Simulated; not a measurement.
# What each rung costs, and what it gives

The pair of HCN (SMILES C#N, atoms 1–3) and CS₂ (SMILES S=C=S, atoms 4–6), both closed shells, in one local arrangement (a lower one may exist), relaxed at PBE0-D4/def2-TZVP:

C1  (-0.146, 0.045, -1.761)
N2  (0.263, 1.114, -1.808)
H3  (-0.526, -0.953, -1.707)
S4  (-0.433, -1.502, 1.606)
C5  (0.138, -0.066, 1.763)
S6  (0.704, 1.362, 1.907)
(Å)

Interaction energies are counterpoise-corrected; the time is that of the whole pair.

Program: an electronic-structure code. Basis: as named in each row. Cores are frozen in the correlated methods. B3LYP uses VWN-RPA correlation. Extrapolation: Hartree–Fock as exp(−7.88 √X), correlation as X^−2.97.

Times are rough, for one single point on 4 threads of a shared host (Arm Neoverse V1).

The estimate by CCSD(T) at an estimated basis limit (MP2 extrapolated from triple and quadruple zeta, plus CCSD(T) − MP2 in triple zeta) is -6.4 kJ/mol.

| method | basis | time (s) | interaction energy (kJ/mol) | method less estimate |
| --- | --- | --- | --- | --- |
| HF | STO-3G | under 1 | 2.1 | 8.4 |
| PBE-D4 | STO-3G | under 1 | -4.8 | 1.5 |
| SPW92 | def2-SVP | under 1 | -7.0 | -0.7 |
| PBE-D4 | def2-SVP | under 1 | -6.2 | 0.1 |
| B3LYP-D4 | 6-31G | under 1 | -5.8 | 0.5 |
| PBE0-D4 | def2-SVP | under 1 | -6.0 | 0.3 |
| CCSD(T) | def2-SVP | 2 | -1.1 | 5.3 |
| revPBE-D4 | def2-TZVPPD | 3 | -6.9 | -0.5 |
| BLYP-D4 | def2-TZVPPD | 3 | -6.6 | -0.2 |
| wB97M-V | def2-SVP | 4 | -5.3 | 1.0 |
| PBE-D4 | def2-TZVPPD | 4 | -7.3 | -1.0 |
| PBE0-D4 | def2-TZVPPD | 6 | -6.8 | -0.4 |
| B3LYP-D4 | def2-TZVPPD | 6 | -6.8 | -0.5 |
| HSE06-D4 | def2-TZVPPD | 6 | -6.7 | -0.4 |
| r2SCAN-D4 | def2-TZVPPD | 6 | -5.8 | 0.6 |
| B97M-V | def2-TZVPPD | 8 | -5.7 | 0.6 |
| wB97X-V | def2-TZVPPD | 8 | -6.0 | 0.3 |
| B2PLYP | def2-TZVPPD | 9 | -2.2 | 4.2 |
| wB97M-V | def2-TZVPPD | 11 | -5.9 | 0.4 |
| MP2 | def2-QZVPPD | 27 | -8.1 | -1.8 |
| CCSD(T) | def2-TZVPPD | 98 | -5.1 | 1.3 |

The T1 diagnostic stays at or below 0.021.
